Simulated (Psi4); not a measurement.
**NSF3 (thiazyl trifluoride) at M06-2X/def2-SVPD**

Aim: the energy change on altering one bond length of NSF3 (thiazyl trifluoride) at M06-2X/def2-SVPD, from 2 runs. 

The calculation is run with Psi4 1.11.

3 further runs of the same task are left out: 1 that didn't finish, 2 set aside as unsound or not needed.

### 1 The structure to begin with

NSF3: 5 atoms, total charge 0, spin state singlet. As SMILES, `N#S(F)(F)F`. Geometry: relaxed at PBE0-D4/def2-TZVP.

Bond lengths: N1–S2 1.409 Å, S2–F3 1.555 Å, S2–F4 1.555 Å, S2–F5 1.555 Å. Angles: N1–S2–F3 122.6°, N1–S2–F4 122.6°, N1–S2–F5 122.6°, F3–S2–F4 93.7°, F3–S2–F5 93.7°, F4–S2–F5 93.7°.

### 2 Energy and forces at M06-2X/def2-SVPD

Input file calc.py:

```python
import psi4

psi4.set_memory('1600 MB')
psi4.set_num_threads(1)
psi4.set_output_file('psi4.out', False)

geom = psi4.geometry("""
0 1
N     -0.349630    -0.004150     1.591380
S     -0.047340    -0.000560     0.215490
F      1.023370    -0.939300    -0.408980
F     -1.108620    -0.317610    -0.875740
F      0.482210     1.261610    -0.522150
units angstrom
symmetry c1
no_reorient
no_com
""")

psi4.set_options({
    'basis': 'def2-SVPD',
    'puream': True,
    'e_convergence': 1e-09,
    'd_convergence': 1e-08,
    'scf_type': 'pk',
    'dft_radial_points': 99,
    'dft_spherical_points': 590,
})

energy_value, wavefunction = psi4.gradient('m06-2x', molecule=geom, return_wfn=True)
psi4.oeprop(wavefunction, 'MULLIKEN_CHARGES', 'LOWDIN_CHARGES', 'QUADRUPOLE', title='M06-2X')
print('gradient / Eh bohr^-1')
print(energy_value.np.round(6))
print(f'energy = {wavefunction.energy():.10f} Eh')
```

Launch:

```
$ python calc.py
```

psi4.out:

```text
[...]
  Running in c1 symmetry.
[...]
  Nuclear repulsion =  284.226728899419868
[...]
  Multiplicity = 1
[...]
  Nalpha       = 25
  Nbeta        = 25
[...]
    Number of basis functions: 116
[...]
   @RKS iter   1:  -751.49337776148775    6.80533e-01   7.34452e-03 ADIIS/DIIS
[...]
   @RKS iter  12:  -751.79977540634331   -2.50111e-12   3.33236e-09 DIIS
[...]
  @RKS Final Energy:  -751.79977540634331
   => Energetics <=
    Nuclear Repulsion Energy =            284.2267288994198680
    One-Electron Energy =               -1602.9134276858035264
    Two-Electron Energy =                 597.3989529234931979
    DFT Exchange-Correlation Energy =     -30.5120295434528863
    Empirical Dispersion Energy =           0.0000000000000000
    VV10 Nonlocal Energy =                  0.0000000000000000
    Total Energy =                       -751.7997754063433149
[...]
  -Total Gradient:
     Atom            X                  Y                   Z
    ------   -----------------  -----------------  -----------------
       1        0.003115635694     0.000037328854    -0.014201705169
       2        0.006075610843     0.000076684392    -0.027650394610
       3       -0.015441743832     0.013152896882     0.011308414126
       4        0.014199134647     0.004313580918     0.017851899625
       5       -0.008070009475    -0.017686825886     0.012731549410
[...]
 Multipole Moments:
 ------------------------------------------------------------------------------------
     Multipole            Electronic (a.u.)      Nuclear  (a.u.)        Total (a.u.)
 ------------------------------------------------------------------------------------
 L = 1.  Multiply by 2.5417464519 to convert [e a0] to [Debye]
 Dipole X            :         -0.5321986            0.6950224            0.1628238
 Dipole Y            :         -0.0061820            0.0081069            0.0019249
 Dipole Z            :          2.4229244           -3.1640251           -0.7411008
 Magnitude           :                                                    0.7587790
 L = 2.  Multiply by 1.3450342976 to convert [e a0^2] to [Debye ang]
 Quadrupole XX       :       -108.3229727           83.8171899          -24.5057827
 Quadrupole XY       :         -0.0148351            0.0126621           -0.0021730
[...]
  Mulliken Charges: (a.u.)
   Center  Symbol    Alpha    Beta     Spin     Total
       1     N     3.64730  3.64730  0.00000 -0.29460
       2     S     7.19054  7.19054  0.00000  1.61892
       3     F     4.72072  4.72072  0.00000 -0.44143
       4     F     4.72072  4.72072  0.00000 -0.44145
       5     F     4.72072  4.72072  0.00000 -0.44143
   Total alpha = 25.00000, Total beta = 25.00000, Total charge = -0.00000
  Lowdin Charges: (a.u.)
   Center  Symbol    Alpha    Beta     Spin     Total
       1     N     3.62975  3.62975  0.00000 -0.25949
[...]
```

Standard output:

```text
gradient / Eh bohr^-1
[[ 3.1160e-03  3.7000e-05 -1.4202e-02]
 [ 6.0760e-03  7.7000e-05 -2.7650e-02]
 [-1.5442e-02  1.3153e-02  1.1308e-02]
 [ 1.4199e-02  4.3140e-03  1.7852e-02]
 [-8.0700e-03 -1.7687e-02  1.2732e-02]]
energy = -751.7997754063 Eh
```

Run time: 48 s. Hardware: 1 thread of AMD EPYC 9B14 (Zen 4), shared host; peak memory 0.68 GiB.

### 3 The distorted shape: the energy at M06-2X/def2-SVPD

Input file calc.inp:

```
memory 1600 MB

molecule mol {
  0 1
  N     -0.985088    -1.518749     2.476545
  S     -0.682798    -1.515159     1.100655
  F      0.387912    -2.453899     0.476185
  F     -1.744078    -1.832209     0.009425
  F      0.482210     1.261610    -0.522150
  symmetry c1
}

set puream true
set e_convergence 1e-09
set d_convergence 1e-08
set scf_type pk
set dft_radial_points 99
set dft_spherical_points 590

E, wfn = energy('m06-2x/def2-SVPD', return_wfn=True)
oeprop(wfn, 'MULLIKEN_CHARGES', 'WIBERG_LOWDIN_INDICES', 'QUADRUPOLE', title='M06-2X')
```

Launch:

```
$ psi4 -n 1 calc.inp calc.out
```

calc.out, shortened:

```text
[...]
  Running in c1 symmetry.
[...]
  Nuclear repulsion =  236.845827014018795
[...]
  Multiplicity = 1
[...]
  Nalpha       = 25
  Nbeta        = 25
[...]
    Number of basis functions: 116
[...]
   @RKS iter   1:  -751.14204865009174    3.63442e-01   8.09275e-03 ADIIS/DIIS
[...]
   @RKS iter  22:  -751.60029234069668   -2.38742e-12   1.32631e-09 DIIS
[...]
  @RKS Final Energy:  -751.60029234069668
   => Energetics <=
    Nuclear Repulsion Energy =            236.8458270140187949
    One-Electron Energy =               -1508.1554234737009210
    Two-Electron Energy =                 550.1184362136530126
    DFT Exchange-Correlation Energy =     -30.4091320946675729
    Empirical Dispersion Energy =           0.0000000000000000
    VV10 Nonlocal Energy =                  0.0000000000000000
    Total Energy =                       -751.6002923406966829
[...]
 Multipole Moments:
 ------------------------------------------------------------------------------------
     Multipole            Electronic (a.u.)      Nuclear  (a.u.)        Total (a.u.)
 ------------------------------------------------------------------------------------
 L = 1.  Multiply by 2.5417464519 to convert [e a0] to [Debye]
 Dipole X            :         -0.2132150           -0.6142562           -0.8274712
 Dipole Y            :         -1.5651390           -0.6485826           -2.2137216
 Dipole Z            :         -1.1107130            1.9417754            0.8310624
 Magnitude           :                                                    2.5051819
 L = 2.  Multiply by 1.3450342976 to convert [e a0^2] to [Debye ang]
 Quadrupole XX       :       -139.2992248          113.8534186          -25.4458062
 Quadrupole XY       :        -77.6194251           74.2655219           -3.3539032
[...]
  Mulliken Charges: (a.u.)
   Center  Symbol    Alpha    Beta     Spin     Total
       1     N     3.59939  3.59939  0.00000 -0.19879
       2     S     7.31254  7.31254  0.00000  1.37491
       3     F     4.68266  4.68266  0.00000 -0.36532
       4     F     4.68266  4.68266  0.00000 -0.36532
       5     F     4.72274  4.72274  0.00000 -0.44549
   Total alpha = 25.00000, Total beta = 25.00000, Total charge =  0.00000
  Wiberg Bond Indices using Orthogonal Lowdin Orbitals:
[...]
```

Wall time 68 s (1 thread of AMD EPYC 9B14 (Zen 4), shared host); peak memory 0.68 GiB.

### 4 Outcome

Level: M06-2X/def2-SVPD.

| quantity | value |
| --- | --- |
| first shape: total energy | -751.79978 Eh |
| first shape: dipole moment | 1.93 D |
| first shape: HOMO energy | -11.26 eV |
| first shape: LUMO energy | -0.58 eV |
| first shape: HOMO–LUMO gap | 10.68 eV |
| first shape: largest force on an atom | 1.456 eV/Å |
| distorted shape: total energy | -751.60029 Eh |
| distorted shape: dipole moment | 6.37 D |
| distorted shape: HOMO energy | -9.84 eV |
| distorted shape: LUMO energy | -6.95 eV |
| distorted shape: HOMO–LUMO gap | 2.89 eV |
| energy change with the S2–F5 bond stretched from 1.555 to 3.421 Å | 5.428 eV |

**Reading.** One bond (distorted shape) is far stretched, which a spin-restricted single reference describes badly; a broken-symmetry solution may lie lower. With the S2–F5 bond stretched from 1.555 to 3.421 Å the energy rises by 5.43 eV (524 kJ/mol). The first shape isn't relaxed at this level, so the change isn't measured from a minimum. A restricted reference can't describe the breaking bond well at this length. The largest force (first shape) is 1.46 eV/Å: the shape isn't a stationary point for this species at this level.
